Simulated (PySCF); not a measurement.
A side-by-side comparison of computed properties.

First species: (SiH3)2PH, H₇PSi₂.
Cartesian coordinates in Å at the GFN2-xTB level; atoms count from 1:
```xyz
10
H7PSi2 angstrom
Si    -1.7487   -0.0669   -0.0788
P      0.0685    1.1196   -0.5863
Si     1.7316   -0.2689   -0.0628
H     -1.9416   -1.0245   -1.1656
H     -2.8613    0.8782   -0.0017
H     -1.6369   -0.7881    1.1929
H      0.1059    1.8266    0.5970
H      1.8240   -1.2411   -1.1496
H      1.5239   -0.9740    1.2056
H      2.9433    0.5438    0.0268
```

Second species: C₂H₉OP₃.
Numbering: `[CH3:1][P@@:2](=[O:3])([PH2:4])[CH2:5][PH2:6]` (hydrogens: H7, H8, H9 on C1; H10, H11 on P4; H12, H13 on C5; H14, H15 on P6)

Levels: B3LYP/def2-SVPD for dipole moment, HOMO energy, LUMO energy, HOMO–LUMO gap, static isotropic polarisability and electronic spatial extent ⟨r²⟩ about the centre of nuclear charge; TDDFT B3LYP/def2-SVPD for lowest singlet excitation; TDA B3LYP/def2-SVPD for lowest triplet excitation (Tamm–Dancoff); GFN2-xTB for rotational constant A and rotational constant C. Geometries: GFN2-xTB. Each structure is a single optimised conformer of the isolated species, non-relativistic unless stated; the electronic structure was computed with PySCF and density fitting.

Dipoles, sizes and rotational constants follow the conformer. The torsions of the flexible species, by atom-mapped SMILES:
- `[CH3:1][P@@:2](=[O:3])([PH2:4])[CH2:5][PH2:6]`: C1–P2–C5–P6 -92°, H–P4–P2–C1 -85°, H–P4–P2–C1 -177°, H–P6–C5–P2 169°, H–P6–C5–P2 76°

| property | column X | column Y |
| --- | --- | --- |
| dipole moment | 0.67 D | 3.54 D |
| HOMO energy | -7.02 eV | -6.86 eV |
| LUMO energy | -0.18 eV | -0.52 eV |
| HOMO–LUMO gap | 6.84 eV | 6.34 eV |
| lowest singlet excitation | 5.85 eV | 5.61 eV |
| lowest triplet excitation (Tamm–Dancoff) | 5.37 eV | 4.74 eV |
| static isotropic polarisability | 85.5 au | 104.8 au |
| electronic spatial extent ⟨r²⟩ about the centre of nuclear charge | 632 bohr² | 1113 bohr² |
| rotational constant A | 9.238 GHz | 2.311 GHz |
| rotational constant C | 2.051 GHz | 1.199 GHz |

(1) Which column belongs to which species?

(2) How does each property change from the first species to the second?

## Answers

(1) Column X is the first species and column Y the second. The first has 10 atoms and 50 electrons, the second 15 and 74.

(2) dipole moment +2.87 D; HOMO energy +0.16 eV; LUMO energy -0.34 eV; HOMO–LUMO gap -0.50 eV; lowest singlet excitation -0.24 eV; lowest triplet excitation (Tamm–Dancoff) -0.63 eV; static isotropic polarisability +19.3 au; electronic spatial extent ⟨r²⟩ about the centre of nuclear charge +481 bohr²; rotational constant A -6.927 GHz; rotational constant C -0.852 GHz.

On the first: The principal polarisabilities are 70.8, 81.5 and 104.2 au; their mean is the isotropic value. No computed singlet falls in the visible range (750 to 380 nm, 1.65 to 3.26 eV); S1 lies 2.59 eV above its blue end.

On the second: The vertical singlet–triplet gap S1 − T1 is 0.87 eV (TDDFT singlet less Tamm–Dancoff triplet; S1: HOMO→LUMO, weight 0.76; T1: HOMO→LUMO, weight 0.86). The dipole equals about 11.8 × 10⁻³⁰ C·m (1 D = 3.33564 × 10⁻³⁰ C·m).

Time and hardware: of two timed runs behind this (TDDFT B3LYP/def2-SVPD; inputs of 10 to 15 atoms), the shorter took 7 s of wall time and the longer 58 s, on one thread of Arm Neoverse N1 (where recorded). Some hosts were shared with other jobs.
